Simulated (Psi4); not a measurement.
# C4H10S (isobutyl mercaptan) at CCSD/6-31G(d) (spherical functions)

Aim: the energy change on altering one bond length of C4H10S (isobutyl mercaptan) at CCSD/6-31G* (spherical functions), from 2 runs. 

The calculation is run with Psi4 1.11.

1 further run of the same task is left out (set aside as unsound or not needed).

### Step 1. Starting point

C4H10S: 15 atoms, total charge 0, spin state singlet. As SMILES, `CC(C)CS`. Geometry: relaxed at PBE0-D4/def2-TZVP. This is one conformer, not always the lowest.

Bond lengths: C1–C2 1.522 Å, C2–C3 1.522 Å, C2–C4 1.524 Å, C4–S5 1.818 Å, C1–H6 1.092 Å, C1–H7 1.095 Å, C1–H8 1.092 Å, C2–H9 1.097 Å, C3–H10 1.093 Å, C3–H11 1.095 Å, C3–H12 1.092 Å, C4–H13 1.091 Å, C4–H14 1.094 Å, S5–H15 1.341 Å. Some angles: C1–C2–C3 110.9°, C1–C2–C4 112.1°, C3–C2–C4 109.4°, C2–C4–S5 110.7°, C1–C2–H9 108.5°, C3–C2–H9 108.3°, C4–C2–H9 107.6°, C2–C1–H6 112.0°, C2–C1–H7 110.5°, C2–C1–H8 110.7°.

### Step 2. A single-point energy at CCSD/6-31G(d) (spherical functions)

run.py reads:

```python
import numpy as np
from ase.calculators.psi4 import Psi4
from ase import Atoms

a = Atoms(['C', 'C', 'C', 'C', 'S', 'H', 'H', 'H', 'H', 'H', 'H', 'H', 'H', 'H', 'H'], positions=[
    [-1.056000, -0.674500, 0.878000],
    [0.232300, -0.022700, 0.397700],
    [1.263900, -1.075300, 0.015900],
    [-0.002200, 0.908500, -0.785200],
    [-1.078400, 2.294700, -0.308900],
    [-1.799000, 0.064600, 1.183900],
    [-1.499300, -1.281100, 0.081800],
    [-0.862800, -1.330600, 1.729900],
    [0.643000, 0.580300, 1.217100],
    [2.207500, -0.619700, -0.294600],
    [0.900500, -1.693400, -0.811100],
    [1.472000, -1.739200, 0.858200],
    [0.951100, 1.311200, -1.132100],
    [-0.465300, 0.354500, -1.606500],
    [-0.981000, 2.972600, -1.462400],
])
calc = Psi4(atoms=a, method='ccsd', basis='6-31G*', memory='1600MB', num_threads=1, charge=0, multiplicity=1, label='c4h10s', reference='rhf')
calc.psi4.set_options({'puream': True, 'e_convergence': 1e-09, 'd_convergence': 1e-08, 'scf_type': 'pk', 'num_frozen_docc': 9})
a.calc = calc

print(f'energy: {a.get_potential_energy():.6f} eV')
```

Command:

```bash
python run.py
```

c4h10s.dat:

```text
[...]
  Running in c1 symmetry.
[...]
  Nuclear repulsion =  235.629546044364105
[...]
  Multiplicity = 1
[...]
  Nalpha       = 25
  Nbeta        = 25
[...]
    Number of basis functions: 94
[...]
   @RHF iter   1:  -554.67933917335313   -5.49413e-01   4.32387e-03 DIIS/ADIIS
[...]
   @RHF iter  11:  -554.80096132063488   -1.31877e-11   8.95634e-09 DIIS
[...]
    Orbital Energies [Eh]
    ---------------------
    Doubly Occupied:
       1A    -91.926636     2A    -11.254324     3A    -11.234377
       4A    -11.215935     5A    -11.210461     6A     -8.944316
       7A     -6.626594     8A     -6.624968     9A     -6.622685
      10A     -1.109692    11A     -1.005476    12A     -0.935788
      13A     -0.871968    14A     -0.771975    15A     -0.645478
      16A     -0.617752    17A     -0.594761    18A     -0.562561
      19A     -0.540869    20A     -0.526829    21A     -0.490620
      22A     -0.473469    23A     -0.470073    24A     -0.441332
      25A     -0.350727
[...]
  @RHF Final Energy:  -554.80096132063488
   => Energetics <=
    Nuclear Repulsion Energy =            235.6295460443641048
    One-Electron Energy =               -1228.7216807705053725
    Two-Electron Energy =                 438.2911734055062993
    Total Energy =                       -554.8009613206349968
[...]
 Multipole Moments:
 ------------------------------------------------------------------------------------
     Multipole            Electronic (a.u.)      Nuclear  (a.u.)        Total (a.u.)
 ------------------------------------------------------------------------------------
 L = 1.  Multiply by 2.5417464519 to convert [e a0] to [Debye]
 Dipole X            :         -3.0682771            3.4939736            0.4256965
 Dipole Y            :          7.2932367           -7.6655272           -0.3722905
 Dipole Z            :         -0.5785188            0.1922502           -0.3862685
 Magnitude           :                                                    0.6848512
[...]
      * MP2 total energy                      = -555.445425745496664
[...]
      * CCSD total energy                     = -555.512943136508170
```

The script printed:

```text
energy: -15116.277137 eV
```

Run time: 44 s. Hardware: 1 thread of Intel Xeon Platinum 8259CL at 2.50GHz (Skylake/Cascade Lake), shared host; peak memory 0.67 GiB.

### Step 3. The distorted shape at the same level

c4h10s.xyz reads:

```xyz
15
C4H10S
C     -1.117604    -0.764949     0.755092
C      0.170696    -0.113149     0.274792
C      1.202296    -1.165749    -0.107008
C     -0.063804     0.818051    -0.908108
S     -1.140004     2.204251    -0.431808
H     -1.860604    -0.025849     1.060992
H     -1.560904    -1.371549    -0.041108
H     -0.924404    -1.421049     1.606992
H      0.643000     0.580300     1.217100
H      2.145896    -0.710149    -0.417508
H      0.838896    -1.783849    -0.934008
H      1.410396    -1.829649     0.735292
H      0.889496     1.220751    -1.255008
H     -0.526904     0.264051    -1.729408
H     -1.042604     2.882151    -1.585308
```

calc.py reads:

```python
import psi4

psi4.set_memory('1600 MB')
psi4.set_num_threads(1)
psi4.set_output_file('output.dat', False)

with open('c4h10s.xyz') as f:
    atoms = ''.join(f.readlines()[2:])
mol = psi4.geometry('0 1\n' + atoms + 'symmetry c1')

psi4.set_options({
    'basis': '6-31G*',
    'reference': 'rhf',
    'puream': True,
    'e_convergence': 1e-09,
    'd_convergence': 1e-08,
    'scf_type': 'pk',
    'num_frozen_docc': 9,
})

energy_value = psi4.energy('ccsd')
print('E =', round(energy_value, 9))
for k, v in sorted(psi4.core.scalar_variables().items()):
    print(f'{k:45s} {v:18.10f}')
```

Command:

```bash
python calc.py
```

output.dat:

```text
[...]
  Running in c1 symmetry.
[...]
  Nuclear repulsion =  234.894019781845373
[...]
  Multiplicity = 1
[...]
  Nalpha       = 25
  Nbeta        = 25
[...]
    Number of basis functions: 94
[...]
   @RHF iter   1:  -554.66387279244793   -6.38554e-01   4.32283e-03 ADIIS/DIIS
[...]
   @RHF iter  12:  -554.78679623999028   -3.18323e-12   3.57997e-09 DIIS
[...]
    Orbital Energies [Eh]
    ---------------------
    Doubly Occupied:
       1A    -91.926890     2A    -11.256248     3A    -11.253826
       4A    -11.217805     5A    -11.212470     6A     -8.944520
       7A     -6.626785     8A     -6.625166     9A     -6.622868
      10A     -1.106902    11A     -1.005560    12A     -0.937391
      13A     -0.872309    14A     -0.755143    15A     -0.640838
      16A     -0.619041    17A     -0.595248    18A     -0.562583
      19A     -0.541960    20A     -0.527794    21A     -0.491552
      22A     -0.473010    23A     -0.454113    24A     -0.439338
      25A     -0.350869
[...]
  @RHF Final Energy:  -554.78679623999028
   => Energetics <=
    Nuclear Repulsion Energy =            234.8940197818453726
    One-Electron Energy =               -1227.2411696191729789
    Two-Electron Energy =                 437.5603535973373255
    Total Energy =                       -554.7867962399902808
[...]
 Multipole Moments:
 ------------------------------------------------------------------------------------
     Multipole            Electronic (a.u.)      Nuclear  (a.u.)        Total (a.u.)
 ------------------------------------------------------------------------------------
 L = 1.  Multiply by 2.5417464519 to convert [e a0] to [Debye]
 Dipole X            :         -3.1491914            3.5452438            0.3960525
 Dipole Y            :          7.1785525           -7.5902506           -0.4116981
 Dipole Z            :         -0.7336026            0.2945409           -0.4390616
 Magnitude           :                                                    0.7205054
[...]
      * MP2 total energy                      = -555.433513807057466
[...]
      * CCSD total energy                     = -555.501767126554682
```

The script printed:

```text
E = -555.501767127
CC D1 DIAGNOSTIC                                    0.0189743090
CC D2 DIAGNOSTIC                                    0.1478945933
CC NEW D1 DIAGNOSTIC                                0.0189743090
CC T1 DIAGNOSTIC                                    0.0082906986
CCSD CORRELATION ENERGY                            -0.7149708866
CCSD DOUBLES ENERGY                                -0.7149708866
CCSD ITERATIONS                                    16.0000000000
CCSD OPPOSITE-SPIN CORRELATION ENERGY              -0.5725114429
CCSD SAME-SPIN CORRELATION ENERGY                  -0.1424594436
CCSD SINGLES ENERGY                                 0.0000000000
CCSD TOTAL ENERGY                                -555.5017671266
CURRENT CORRELATION ENERGY                         -0.7149708866
CURRENT ENERGY                                   -555.5017671266
CURRENT REFERENCE ENERGY                         -554.7867962400
DD SOLVATION ENERGY                                 0.0000000000
HF KINETIC ENERGY                                 554.8891007517
HF POTENTIAL ENERGY                             -1109.6758969917
HF TOTAL ENERGY                                  -554.7867962400
HF VIRIAL RATIO                                     1.9998156307
MP2 CORRELATION ENERGY                             -0.6467175671
MP2 DOUBLES ENERGY                                 -0.6467175671
MP2 OPPOSITE-SPIN CORRELATION ENERGY               -0.4945769675
MP2 SAME-SPIN CORRELATION ENERGY                   -0.1521405995
MP2 SINGLES ENERGY                                 -0.0000000000
MP2 TOTAL ENERGY                                 -555.4335138071
NUCLEAR REPULSION ENERGY                          234.8940197818
ONE-ELECTRON ENERGY                             -1227.2411696192
PCM POLARIZATION ENERGY                             0.0000000000
PE ENERGY                                           0.0000000000
SCF ITERATION ENERGY                             -554.7867962400
SCF ITERATIONS                                     12.0000000000
SCF TOTAL ENERGY                                 -554.7867962400
TWO-ELECTRON ENERGY                               437.5603535973
```

Wall time 41 s (1 thread of Intel Xeon Platinum 8259CL at 2.50GHz (Skylake/Cascade Lake), shared host); peak memory 0.66 GiB.

### Step 4. Results

Level: CCSD/6-31G* (spherical functions), 9 core orbitals frozen.

| quantity | value |
| --- | --- |
| first shape: total energy | -555.51294 Eh |
| first shape: HOMO energy (Hartree–Fock orbitals) | -9.54 eV |
| first shape: LUMO energy (Hartree–Fock orbitals) | 4.83 eV |
| first shape: HOMO–LUMO gap (Hartree–Fock orbitals) | 14.37 eV |
| first shape: correlation energy (9 core orbitals frozen) | -712.0 mEh |
| first shape: T1 diagnostic | 0.008 |
| distorted shape: total energy | -555.50177 Eh |
| distorted shape: HOMO energy (Hartree–Fock orbitals) | -9.55 eV |
| distorted shape: LUMO energy (Hartree–Fock orbitals) | 4.81 eV |
| distorted shape: HOMO–LUMO gap (Hartree–Fock orbitals) | 14.36 eV |
| distorted shape: correlation energy (9 core orbitals frozen) | -715.0 mEh |
| distorted shape: T1 diagnostic | 0.008 |
| energy change with the C2–H9 bond stretched from 1.097 to 1.262 Å | 0.304 eV |

**Reading.** With the C2–H9 bond stretched from 1.097 to 1.262 Å the energy rises by 0.30 eV (29.3 kJ/mol). The first shape isn't relaxed at this level, so the change isn't measured from a minimum.
